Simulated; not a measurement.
# Reading a saddle point

A first-order saddle point of CH$_{2}$ClF$_{2}$, doublet, PBE0-D4/def2-TZVP, with one imaginary mode of 846i cm⁻¹:

```
6
angstrom
Cl -0.6708 0.8844 -0.4066
C 0.3442 -0.5920 0.2362
F 1.4034 -0.7463 -0.5419
F 0.7374 -0.3270 1.4717
H -1.4979 2.2402 -0.9578
H -0.3162 -1.4591 0.1984
```

Basis: def2-TZVPP and def2-QZVPP; cores frozen in the correlated methods; orbitals are unrestricted. Extrapolation: Hartree–Fock as exp(−7.88 √X), correlation as X^−2.97.

Q: Which contacts change along the imaginary mode, and what lies on either side? (A judgement: the text doesn't fix the answer.)

A: By the calculation: The step is CHClF₂ ([F][CH]([F])[Cl]) + H → CHF₂ ([F][CH][F]) + HCl, with the molecules in contact on both sides. Shortening one way: Cl1–H5; lengthening the same way: Cl1–C2.
| pair | one side (Å) | saddle (Å) | other side (Å) |
| --- | --- | --- | --- |
| Cl1–H5 | 3.45 | 1.68 | 1.28 |
| Cl1–C2 | 1.76 | 1.90 | 3.72 |

Q: Which side is lower, and how far does the saddle lie above each? (To be estimated.)

A: The calculation gives: The side with Cl1–H5 short is lower by 0.886 eV; the saddle lies 1.339 eV above it and 0.453 eV above the other (CCSD(T) at an estimated basis limit (MP2 extrapolated from triple and quadruple zeta, plus CCSD(T) − MP2 in triple zeta); electronic energies).

T1 diagnostic: at most 0.017. ⟨S²⟩ of the unrestricted Hartree–Fock references: 0.75 to 0.82 (a pure state has 0.75). The unrestricted reference is spin-contaminated, which hurts MP2 most.

Labels in which every atom is bracketed show which atoms are joined, not bond orders.

For scale, one of the runs: CCSD(T)/def2-TZVPP, 163 basis functions, launched by `dft run in.yaml --threads 4 --pin off --events-out ev --progress --plain --max-ram 9574MiB`. Hardware: 4 CPU threads of a Oxide Virtual Turin-like, shared host. Wall time 60 s; peak host memory 3.5 GiB.
